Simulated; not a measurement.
Structure relaxation of CoTe₃

Computed with an electronic-structure code, DFT PBE, scalar-relativistic, plane waves, PAW.

The start puts CoTe₃ on the Cu3Au (L1_2) structure type (Pm-3m, No. 221), with Co in place of Au, Te in place of Cu, at a guessed volume.

The final relaxation ran on this input, with the default PAW datasets:

```yaml
crystal:
  lattice:
    - [4.6314950694, 0.0, 0.0]
    - [0.0, 4.6314950694, 0.0]
    - [0.0, 0.0, 4.6314950694]
  atoms:
    - { symbol: Co, position: [0.0, 0.0, 0.0], spin: 2.13 }
    - { symbol: Te, position: [0.0, 0.5, 0.5] }
    - { symbol: Te, position: [0.5, 0.0, 0.5] }
    - { symbol: Te, position: [0.5, 0.5, 0.0] }
basis:
  ecutwfc: 420
kpoints:
  mp_grid: { grid: [10, 10, 10] }
hamiltonian:
  xc: pbe
scf:
  occupations: { method: gaussian, width: 0.1 }
output:
  forces: true
  stress: true
  eigenvalues: true
  populations: true
magnetization:
  spin_polarized: true
relax:
  adjacent_minimum: "off"
  f_tol: 0.01
  max_steps: 80
  cell: { stress_tol: 0.05 }
```

Launched as:

```bash
dft run input.yaml --threads 1 --pin off --max-ram 2560MiB --backend cpu --events-out ev --progress --plain --runs-dir out
```

It took 56 s on 1 thread of Intel(R) Xeon(R) Platinum 8488C (Sapphire Rapids), with other jobs on the host, peak memory 0.65 GiB.

End of the output:

```
SCF converged after 7 iterations
Magnetization: 1.9983 μB (33.4992 up, 31.5008 down)
Absolute magnetization: 2.0950 μB (∫|ρ↑−ρ↓|, with the PAW one-centre terms)
Spin contamination: 0.2039 ħ² per cell (⟨S²⟩ above its minimum at these occupations)
Per-site moments (μB) at R_I (Å): [(1.932864, 1.350922), (0.027723, 1.350922), (0.027723, 1.350922), (0.027723, 1.350922)]
Free energy (F): -26062.742723 eV
Harris-Foulkes:  -26062.742723 eV  (|F-HF|=3.64e-12)
Internal energy: -26062.711182 eV  (E = F + TS)
E sigma→0 (E₀):  -26062.726952 eV
Entropy (-TS):   -0.031541 eV (-7.885 meV/atom)
Fermi energy:    12.060645 eV
--- Per-component energies (eV) ---
  E_band       = -1005.367857
  E_kinetic    = 988.538610
  E_local      = -6663.173540  (includes V_loc(G=0)·N_el)
  E_nonlocal   = -462.215835
  E_hartree    = 3641.887250
  E_xc         = -527.580507
  E_vxc        = -511.680877  (∫ρ·V_xc dr)
  E_paw        = -15509.295351  (= ΣΔE_a)
  E_vpaw       = -1640.610316  (= ΣTr[D̂ρ^β])
  E_aug_tail   = -0.000544  (compensation charges beyond the density's cutoff)
  E_ewald      = -7530.871265
  E_smearing   = -0.031541  (= −TS)
  E_closure    = 0.000000  (closes the sum)
  Σ components = -26062.742723   (vs F -26062.742723, Δ=0.00e0)
--- Forces (eV/Å), atoms counted from 1 ---
  atom   1  Co     0.00000000     0.00000000     0.00000000
  atom   2  Te     0.00000000     0.00000000     0.00000000
  atom   3  Te     0.00000000     0.00000000     0.00000000
  atom   4  Te     0.00000000     0.00000000     0.00000000
  max |Σ_I F_I| component: 6.05e-29 eV/Å
--- Stress (GPa, compression-positive) ---
       -0.000596       0.000000       0.000000
        0.000000      -0.000596       0.000000
        0.000000       0.000000      -0.000596
  P = ⅓ Tr σ = -0.0006 GPa (-0.006 kbar)
  k-point 0 ↑: bands = ["-83.5786", "-46.9021", "-46.9021", "-46.9021", "-25.5938", "-25.5936", "-25.5936", "-25.5936", "-25.5567", "-25.5567", "-25.5362", "-25.5362", "-25.5232", "-25.5232", "-25.5232", "-25.5185", "-25.5185", "-25.5185", "-25.4997", "-2.2275", "2.0695", "2.0695", "6.6362", "6.6362", "6.6362", "9.8349", "9.8349", "9.8349", "10.2064", "10.2064", "10.9545", "11.2710", "11.2710", "11.2710", "13.2423", "13.2423", "13.2423", "17.2906", "17.2906", "17.3575", "17.3575"]
  k-point 1 ↑: bands = ["-83.5785", "-46.9021", "-46.9021", "-46.9021", "-25.5935", "-25.5930", "-25.5919", "-25.5919", "-25.5575", "-25.5567", "-25.5362", "-25.5354", "-25.5250", "-25.5250", "-25.5232", "-25.5186", "-25.5186", "-25.5186", "-25.5005", "-2.1694", "1.8692", "2.0852", "6.6916", "6.6916", "6.8080", "9.7955", "9.7955", "9.8365", "10.0381", "10.2163", "11.1418", "11.2332", "11.2332", "11.3132", "12.9029", "13.0778", "13.0778", "17.3448", "17.3941", "17.5919", "17.7414"]
  k-point 2 ↑: bands = ["-83.5786", "-46.9021", "-46.9021", "-46.9021", "-25.5933", "-25.5906", "-25.5870", "-25.5870", "-25.5597", "-25.5567", "-25.5361", "-25.5331", "-25.5300", "-25.5300", "-25.5232", "-25.5188", "-25.5186", "-25.5186", "-25.5027", "-1.9982", "1.3728", "2.1271", "6.8509", "6.8509", "7.2307", "9.6656", "9.6924", "9.6924", "9.8406", "10.2387", "11.0327", "11.0327", "11.3799", "11.5450", "12.3216", "12.8687", "12.8687", "17.3875", "17.4997", "18.4216", "18.4281"]
  k-point 55 ↓: bands = ["-81.4262", "-44.7947", "-44.7947", "-44.7947", "-25.5771", "-25.5771", "-25.5771", "-25.5588", "-25.5588", "-25.5588", "-25.5484", "-25.5484", "-25.5484", "-25.5281", "-25.5081", "-25.5081", "-25.5022", "-25.5022", "-25.5022", "0.5914", "0.5914", "0.5914", "4.8300", "6.3330", "6.3330", "6.3330", "10.4888", "11.6868", "11.6868", "12.0668", "12.0668", "12.0668", "14.0382", "14.0382", "14.3692", "14.3692", "14.3692", "20.1507", "20.1507", "20.1507", "20.5255"]
--- Relaxed structure (1 steps of the walk, 1 accepted, 1 SCFs on fresh bases) ---
  F+E_penalty+E_count = -26062.74272272 eV   max|allowed force component| = 1.643e-29 eV/Å   (the final SCF, on the basis selected at the relaxed cell)
  cell:  # Å, volume = 99.3490 Å³
    - [4.631495, 0.0, 0.0]
    - [0.0, 4.631495, 0.0]
    - [0.0, 0.0, 4.631495]
  atoms:
    - { symbol: Co, position: [0.0, 0.0, 0.0] }
    - { symbol: Te, position: [0.0, 0.5, 0.5] }
    - { symbol: Te, position: [0.5, 0.0, 0.5] }
    - { symbol: Te, position: [0.5, 0.5, 0.0] }
--- Löwdin populations: 4 sites ---
  site symbol q [e]    m [muB]
     0     Co     16.6099     1.9104
     1     Te     15.9976     0.0388
     2     Te     15.9976     0.0388
     3     Te     15.9976     0.0388
  spilling = 0.006115 (of n_electrons = 65.000000)
```

Absolute energies hang on the potentials; compare differences alone.

The result has space group Pm-3m (No. 221). Co is coordinated by 12 Te at 3.27 Å; Te has 4 Co at 3.27 Å and 8 Te at 3.27 Å.

Against the elements it lies at 0.83 eV/atom. Formation energies are uncorrected and refer to the elements' standard structures at the same level.

The k mesh leaves about 4 meV/atom of noise in metals. Spin–orbit coupling is left out.

A structure relaxed within its symmetry needn't be a true minimum.